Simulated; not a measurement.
The input, for the program:

```yaml
crystal:
  periodic: [false, false, false]
  atoms:
    - {symbol: Ge, position_ang: [0.000000, 0.000000, 2.061200]}
    - {symbol: Si, position_ang: [0.000000, 0.000000, -0.273700]}
    - {symbol: O, position_ang: [0.000000, 0.000000, -1.787500]}
basis:
  gaussian: {orbitals: cc-pVDZ, fitting: {mean_field: def2-universal-jkfit}}
total_charge: 1
magnetization: {spin_polarized: true, initial_magnetization: 3}
correlation: {method: bccd_t, electrons: outside_noble_gas}
output: {forces: true}
```

```sh
$ dft run in.yaml --threads 1 --pin off --events-out ev --progress --plain --max-ram 2393MiB
```

The program prints:

```
471 factors; integrals over basis functions are off by at most 9.0e-2 eV
mean field evaluation 1: about -66345.5043 eV, gradient 5.3e1 eV
mean field evaluation 2: about -66181.1384 eV, gradient 1.5e2 eV
mean field evaluation 4: about -66360.9409 eV, gradient 4.4e0 eV
mean field evaluation 8: about -66361.4003 eV, gradient 5.2e-1 eV
mean field evaluation 16: about -66360.9409 eV, gradient 4.4e0 eV
mean field evaluation 32: about -66361.6918 eV, gradient 9.3e-2 eV
mean field evaluation 64: about -66359.4965 eV, gradient 1.5e0 eV
mean field evaluation 96: about -66361.6733 eV, gradient 6.1e-1 eV
mean field evaluation 128: about -66361.1824 eV, gradient 3.6e0 eV
mean field evaluation 160: about -66361.4050 eV, gradient 5.2e-1 eV
...
cycle  10  -8.75436711 eV  change   -3.5e-5 eV  update   1.8e-4
cycle  11  -8.75427453 eV  change    9.3e-5 eV  update   7.5e-5
cycle  12  -8.75430980 eV  change   -3.5e-5 eV  update   3.8e-5
cycle  13  -8.75430557 eV  change    4.2e-6 eV  update   2.2e-5
cycle  14  -8.75430932 eV  change   -3.8e-6 eV  update   1.3e-5
cycle  15  -8.75431004 eV  change   -7.2e-7 eV  update   6.1e-6
cycle  16  -8.75431428 eV  change   -4.2e-6 eV  update   3.3e-6
cycle  17  -8.75431312 eV  change    1.2e-6 eV  update   1.8e-6
cycle  18  -8.75431271 eV  change    4.2e-7 eV  update   8.8e-7
cycle  19  -8.75431265 eV  change    5.4e-8 eV  update   5.4e-7
perturbative correction -0.59613008 eV, -0.0219073763 hartree
the calculation of the forces begins
Total energy: -66370.78034584 eV, -2439.0811899788 hartree
Atom 0 at     0.000000     0.000000     2.061200 Å, force     0.000000    -0.000000    -0.452389 eV/Å
Atom 1 at     0.000000     0.000000    -0.273700 Å, force     0.000000     0.000000     2.698677 eV/Å
Atom 2 at     0.000000     0.000000    -1.787500 Å, force    -0.000000    -0.000000    -2.246288 eV/Å
Dipole moment:    -0.000000    -0.000000     0.515200 e Å
```

Forces (eV/Å):
```
Ge   0.000  0.000 -0.452
Si   0.000  0.000  2.699
O    0.000  0.000 -2.246
```

Ran on 1 thread of Arm Neoverse V1, shared host: 41 s wall, 0.26 GiB peak host memory.
